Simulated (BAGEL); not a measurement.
# RI-MP2/6-31G(d) (density fitting with cc-pvqz-jkfit, spherical functions) run of C4H12N+ (tetramethylammonium)

Aim: the energy change on altering one bond length of C4H12N+ (tetramethylammonium) at RI-MP2/6-31G* (density fitting with cc-pvqz-jkfit, spherical functions), from 2 runs. 

The results are computed with BAGEL 1.2.2.

4 further runs of the same task are left out: 3 that didn't finish, 1 set aside as unsound or not needed.

### Step 1. The structure to begin with

C4H12N+: 17 atoms, total charge +1, spin state singlet. As SMILES, `C[N+](C)(C)C`. The shape is that of a PBE0-D4/def2-TZVP optimisation.

Bond lengths: C1–N2 1.490 Å, N2–C3 1.490 Å, N2–C4 1.490 Å, N2–C5 1.490 Å, C1–H6 1.089 Å, C1–H7 1.089 Å, C1–H8 1.089 Å, C3–H9 1.089 Å, C3–H10 1.089 Å, C3–H11 1.089 Å, C4–H12 1.089 Å, C4–H13 1.089 Å, C4–H14 1.089 Å, C5–H15 1.089 Å, C5–H16 1.089 Å, C5–H17 1.089 Å. Some angles: C1–N2–C3 109.5°, C1–N2–C4 109.5°, C1–N2–C5 109.5°, C3–N2–C4 109.5°, C3–N2–C5 109.5°, C4–N2–C5 109.5°, N2–C1–H6 109.0°, N2–C1–H7 109.0°, N2–C1–H8 109.0°, N2–C3–H9 109.0°.

### Step 2. A single-point energy at RI-MP2/6-31G(d) (density fitting with cc-pvqz-jkfit, spherical functions)

File mp2.json:

```json
{ "bagel" : [

{
  "title" : "molecule",
  "basis" : "6-31gs.json",
  "df_basis" : "cc-pvqz-jkfit",
  "angstrom" : true,
  "geometry" : [
    { "atom" : "C", "xyz" : [   -0.234050,    0.553880,   -1.362890 ] },
    { "atom" : "N", "xyz" : [    0.000000,    0.000000,    0.000000 ] },
    { "atom" : "C", "xyz" : [    1.350380,    0.409550,    0.477270 ] },
    { "atom" : "C", "xyz" : [   -0.079970,   -1.486730,   -0.047740 ] },
    { "atom" : "C", "xyz" : [   -1.036350,    0.523300,    0.933360 ] },
    { "atom" : "H", "xyz" : [   -0.172930,    1.639870,   -1.318530 ] },
    { "atom" : "H", "xyz" : [    0.526810,    0.165700,   -2.037800 ] },
    { "atom" : "H", "xyz" : [   -1.222700,    0.250490,   -1.702900 ] },
    { "atom" : "H", "xyz" : [    1.512860,   -0.000060,    1.472720 ] },
    { "atom" : "H", "xyz" : [    1.399290,    1.496580,    0.509740 ] },
    { "atom" : "H", "xyz" : [    2.100630,    0.023780,   -0.210770 ] },
    { "atom" : "H", "xyz" : [    0.091340,   -1.882340,    0.951870 ] },
    { "atom" : "H", "xyz" : [    0.680870,   -1.860010,   -0.731020 ] },
    { "atom" : "H", "xyz" : [   -1.069090,   -1.776580,   -0.398080 ] },
    { "atom" : "H", "xyz" : [   -0.857060,    0.114230,    1.926140 ] },
    { "atom" : "H", "xyz" : [   -2.019010,    0.218740,    0.577400 ] },
    { "atom" : "H", "xyz" : [   -0.971000,    1.609600,    0.961230 ] }
  ]
},
{
  "title" : "hf",
  "charge" : 1
},
{
  "title" : "mp2",
  "charge" : 1,
  "ncore" : 5
}

]}
```

The basis set 6-31G* is read from a file made from the Basis Set Exchange's data (not shown).

Launch:

```bash
$ BAGEL_NUM_THREADS=1 BAGEL mp2.json > mp2.out
```

What it wrote:

```text
* using 1 threads per process

  ===============================================================
  ===============================================================

  *** Geometry ***

  { "atom" : "C", "xyz" : [     -0.442290,      1.046682,     -2.575489 ] },
  { "atom" : "N", "xyz" : [      0.000000,      0.000000,      0.000000 ] },
  { "atom" : "C", "xyz" : [      2.551848,      0.773937,      0.901910 ] },
  { "atom" : "C", "xyz" : [     -0.151121,     -2.809513,     -0.090216 ] },
  { "atom" : "C", "xyz" : [     -1.958418,      0.988894,      1.763795 ] },
  { "atom" : "H", "xyz" : [     -0.326790,      3.098905,     -2.491661 ] },
  { "atom" : "H", "xyz" : [      0.995527,      0.313128,     -3.850884 ] },
  { "atom" : "H", "xyz" : [     -2.310568,      0.473357,     -3.218015 ] },
  { "atom" : "H", "xyz" : [      2.858891,     -0.000113,      2.783037 ] },
  { "atom" : "H", "xyz" : [      2.644275,      2.828126,      0.963269 ] },
  { "atom" : "H", "xyz" : [      3.969615,      0.044938,     -0.398298 ] },
  { "atom" : "H", "xyz" : [      0.172608,     -3.557107,      1.798774 ] },
  { "atom" : "H", "xyz" : [      1.286658,     -3.514909,     -1.381428 ] },
  { "atom" : "H", "xyz" : [     -2.020287,     -3.357250,     -0.752262 ] },
  { "atom" : "H", "xyz" : [     -1.619609,      0.215863,      3.639877 ] },
  { "atom" : "H", "xyz" : [     -3.815376,      0.413359,      1.091128 ] },
  { "atom" : "H", "xyz" : [     -1.834924,      3.041703,      1.816461 ] },

  Number of auxiliary basis functions:     1142

  Since a DF basis is specified, we compute 2- and 3-index integrals:
    o Being stored without compression. Storage requirement is 0.081 GB

  Number of basis functions:       94
  Number of electrons      :       43

    * METHOD: MOLECULE                             0.89

  *** RHF ***

  === Nuclear Repulsion ===
   215.2225827016

      * DIIS with orbital gradients will be used.

  === RHF iteration (6-31gs.json) ===
      0       -212.56944300          0.01242419           0.14
      1       -212.67593959          0.00293162           0.13
      2       -212.68261507          0.00087517           0.13
      3       -212.68316024          0.00008285           0.13
      4       -212.68316551          0.00004674           0.13
      5       -212.68316658          0.00000213           0.13
      6       -212.68316659          0.00000052           0.13
      7       -212.68316659          0.00000005           0.13
      8       -212.68316659          0.00000001           0.13
      9       -212.68316659          0.00000000           0.13
    * SCF iteration converged.

    * Permanent dipole moment:
           (   -0.000000,     0.000003,     0.000001) a.u.

    * METHOD: HF                                   1.62

  *** RHF ***

  === Nuclear Repulsion ===
   215.2225827016

      * DIIS with orbital gradients will be used.

  === RHF iteration (6-31gs.json) ===
      0       -212.68316659          0.00000000           0.13
    * SCF iteration converged.

    * Permanent dipole moment:
           (   -0.000000,     0.000003,     0.000001) a.u.

  === DF-MP2 calculation ===

    * freezing 5 orbitals
    * 3-index integral transformation done
    * assembly done

      MP2 correlation energy:   -0.6832179350      0.11

      MP2 total energy:       -213.3663845243

    * METHOD: MP2                                  0.41

  ===============================================================
```

Run time: 3.3 s. Hardware: 1 thread of AMD EPYC 9R45 (Zen 5), shared host; peak memory 0.28 GiB.

### Step 3. The distorted shape at the same level

File input.json:

```json
{ "bagel": [

{
  "title": "molecule",
  "basis": "6-31gs.json",
  "df_basis": "cc-pvqz-jkfit",
  "angstrom": true,
  "geometry": [
    { "atom": "C", "xyz": [      -0.436614,       0.492445,      -1.434483 ] },
    { "atom": "N", "xyz": [      -0.202564,      -0.061435,      -0.071593 ] },
    { "atom": "C", "xyz": [       1.350380,       0.409550,       0.477270 ] },
    { "atom": "C", "xyz": [      -0.282534,      -1.548165,      -0.119333 ] },
    { "atom": "C", "xyz": [      -1.238914,       0.461865,       0.861767 ] },
    { "atom": "H", "xyz": [      -0.375494,       1.578435,      -1.390123 ] },
    { "atom": "H", "xyz": [       0.324246,       0.104265,      -2.109393 ] },
    { "atom": "H", "xyz": [      -1.425264,       0.189055,      -1.774493 ] },
    { "atom": "H", "xyz": [       1.512860,      -0.000060,       1.472720 ] },
    { "atom": "H", "xyz": [       1.399290,       1.496580,       0.509740 ] },
    { "atom": "H", "xyz": [       2.100630,       0.023780,      -0.210770 ] },
    { "atom": "H", "xyz": [      -0.111224,      -1.943775,       0.880277 ] },
    { "atom": "H", "xyz": [       0.478306,      -1.921445,      -0.802613 ] },
    { "atom": "H", "xyz": [      -1.271654,      -1.838015,      -0.469673 ] },
    { "atom": "H", "xyz": [      -1.059624,       0.052795,       1.854547 ] },
    { "atom": "H", "xyz": [      -2.221574,       0.157305,       0.505807 ] },
    { "atom": "H", "xyz": [      -1.173564,       1.548165,       0.889637 ] }
  ]
},

{
  "title": "hf",
  "charge": 1
},

{
  "title": "mp2",
  "charge": 1,
  "ncore": 5
}

]}
```

The basis set 6-31G* is read from a file made from the Basis Set Exchange's data (not shown).

Launch:

```bash
$ BAGEL_NUM_THREADS=1 BAGEL input.json > input.out
```

What it wrote:

```text
* using 1 threads per process

  ===============================================================
  ===============================================================

  *** Geometry ***

  { "atom" : "C", "xyz" : [     -0.825081,      0.930586,     -2.710780 ] },
  { "atom" : "N", "xyz" : [     -0.382790,     -0.116095,     -0.135291 ] },
  { "atom" : "C", "xyz" : [      2.551848,      0.773937,      0.901910 ] },
  { "atom" : "C", "xyz" : [     -0.533912,     -2.925608,     -0.225507 ] },
  { "atom" : "C", "xyz" : [     -2.341208,      0.872798,      1.628504 ] },
  { "atom" : "H", "xyz" : [     -0.709581,      2.982810,     -2.626952 ] },
  { "atom" : "H", "xyz" : [      0.612736,      0.197032,     -3.986175 ] },
  { "atom" : "H", "xyz" : [     -2.693359,      0.357262,     -3.353306 ] },
  { "atom" : "H", "xyz" : [      2.858891,     -0.000113,      2.783037 ] },
  { "atom" : "H", "xyz" : [      2.644275,      2.828126,      0.963269 ] },
  { "atom" : "H", "xyz" : [      3.969615,      0.044938,     -0.398298 ] },
  { "atom" : "H", "xyz" : [     -0.210183,     -3.673202,      1.663482 ] },
  { "atom" : "H", "xyz" : [      0.903867,     -3.631005,     -1.516719 ] },
  { "atom" : "H", "xyz" : [     -2.403078,     -3.473345,     -0.887553 ] },
  { "atom" : "H", "xyz" : [     -2.002399,      0.099768,      3.504586 ] },
  { "atom" : "H", "xyz" : [     -4.198166,      0.297263,      0.955837 ] },
  { "atom" : "H", "xyz" : [     -2.217715,      2.925608,      1.681170 ] },

  Number of auxiliary basis functions:     1142

  Since a DF basis is specified, we compute 2- and 3-index integrals:
    o Being stored without compression. Storage requirement is 0.081 GB

  Number of basis functions:       94
  Number of electrons      :       43

    * METHOD: MOLECULE                             0.96

  *** RHF ***

  === Nuclear Repulsion ===
   209.7737082670

      * DIIS with orbital gradients will be used.

  === RHF iteration (6-31gs.json) ===
      0       -212.55388057          0.01211155           0.14
      1       -212.65756353          0.00289396           0.13
      2       -212.66422635          0.00082943           0.13
      3       -212.66473348          0.00007459           0.13
      4       -212.66473959          0.00001766           0.13
      5       -212.66473985          0.00000563           0.14
      6       -212.66473989          0.00000210           0.13
      7       -212.66473990          0.00000099           0.13
      8       -212.66473990          0.00000021           0.14
      9       -212.66473990          0.00000005           0.14
     10       -212.66473990          0.00000001           0.14
     11       -212.66473990          0.00000000           0.14
    * SCF iteration converged.

    * Permanent dipole moment:
           (   -0.232852,    -0.070617,    -0.082297) a.u.

    * METHOD: HF                                   1.94

  *** RHF ***

  === Nuclear Repulsion ===
   209.7737082670

      * DIIS with orbital gradients will be used.

  === RHF iteration (6-31gs.json) ===
      0       -212.66473990          0.00000000           0.14
    * SCF iteration converged.

    * Permanent dipole moment:
           (   -0.232852,    -0.070617,    -0.082297) a.u.

  === DF-MP2 calculation ===

    * freezing 5 orbitals
    * 3-index integral transformation done
    * assembly done

      MP2 correlation energy:   -0.6852531473      0.11

      MP2 total energy:       -213.3499930439

    * METHOD: MP2                                  0.42

  ===============================================================
```

Run time: 3.6 s. Hardware: 1 thread of AMD EPYC 9R45 (Zen 5), shared host; peak memory 0.28 GiB.

### Step 4. Results

At RI-MP2/6-31G* (density fitting with cc-pvqz-jkfit, spherical functions), 5 core orbitals frozen:

```
                                                         quantity          value
                                        first shape: total energy  -213.36638 Eh
         first shape: correlation energy (5 core orbitals frozen)     -683.2 mEh
                                    distorted shape: total energy  -213.34999 Eh
     distorted shape: correlation energy (5 core orbitals frozen)     -685.3 mEh
energy change with the N2–C3 bond stretched from 1.490 to 1.713 Å       0.446 eV
```

In words: With the N2–C3 bond stretched from 1.490 to 1.713 Å the energy rises by 0.45 eV (10.3 kcal/mol). The first shape isn't relaxed at this level, so the change isn't measured from a minimum.
